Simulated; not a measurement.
Two isomers of C5H7F: A = `CC1=C(F)CC1`, B = `C#CC(C)(C)F`.

Computed with an electronic-structure code on PBE0-D4/def2-TZVP structures; ΔE is electronic, products minus reactants. CBS: MP2 limit from def2 TZ/QZ plus the TZ coupled-cluster correction, frozen cores. Functionals use def2-TZVPP. B3LYP here is the variant with VWN-RPA as its local correlation; programs differ in this.

A:

```xyz
13

C    -1.1599    1.4136   -0.5524
C    -0.2314    0.3759   -0.0606
C     0.6805    0.2655    0.9012
F     1.1173    1.1065    1.8330
C     1.1035   -1.1364    0.6353
C     0.0419   -1.0488   -0.5058
H    -0.9602    1.6558   -1.6011
H    -1.0712    2.3306    0.0320
H    -2.1982    1.0715   -0.4964
H     0.8792   -1.8646    1.4186
H     2.1334   -1.2732    0.2968
H     0.4594   -1.1529   -1.5109
H    -0.7943   -1.7437   -0.3898
```

B:

```xyz
13

C     1.084    2.173   -0.636
C     0.743    1.081   -0.275
C     0.294   -0.244    0.155
C    -0.708   -0.133    1.290
C    -0.241   -1.042   -1.019
F     1.407   -0.933    0.652
H     1.397    3.140   -0.953
H    -1.595    0.409    0.960
H    -0.264    0.399    2.131
H    -1.001   -1.134    1.612
H    -1.108   -0.542   -1.453
H    -0.535   -2.035   -0.677
H     0.527   -1.139   -1.787
```

Problem. Which isomer does CCSD(T)/CBS put lower? Give the gap. (Estimate.)

Solution. Computed: A, by 28.1 kJ/mol.

Problem. Give E(B) − E(A) in kJ/mol with B2PLYP, CCSD(T)/def2-SVP, ωB97M-V, PBE0-D4, B3LYP, CCSD(T)/def2-TZVPP, B3LYP-D4. (Estimate.)

Solution. Computed: B2PLYP 27.8, CCSD(T)/def2-SVP 35.1, ωB97M-V 38.0, PBE0-D4 65.1, B3LYP 34.2, CCSD(T)/def2-TZVPP 29.6, B3LYP-D4 34.3. None reverses the order clearly.

Problem. Does the order hold for the free energy at 298.15 K (harmonic terms from PBE0-D4)? (An estimate is asked.)

Solution. Computed: Yes: G(B) − G(A) = +19.7 kJ/mol.

Largest T1 diagnostic: 0.011.

From PBE to PBE0 (25 % exact exchange), in def2-TZVPP and without D4, E(B) − E(A) moves by +3.2 kJ/mol. In def2-TZVPP, CCSD(T) changes the Hartree–Fock value by +11.2 kJ/mol (the triples alone add +0.7 kJ/mol) and MP2 changes it by +9.7 kJ/mol.

Wall times of runs on species here (13 atoms): PBE0-D4/def2-TZVPP single point (2 runs), 1.9 to 3.1 s each; CCSD(T)/def2-SVP single point (2 runs), 3.5 to 3.7 s each; B3LYP-D4/def2-TZVPP single point (2 runs), 3.2 to 5.5 s each; wB97M-V/def2-TZVPP single point (2 runs), 6.5 to 13 s each; PBE0-D4/def2-TZVP vibrational analysis (2 runs), 2 min each; CCSD(T)/def2-TZVPP single point (2 runs), 2.6 to 5.1 min each. They ran on 4 threads of Arm Neoverse V1 or Intel Xeon 6975P-C (where recorded). Some hosts were shared with other jobs. The program was a development build.
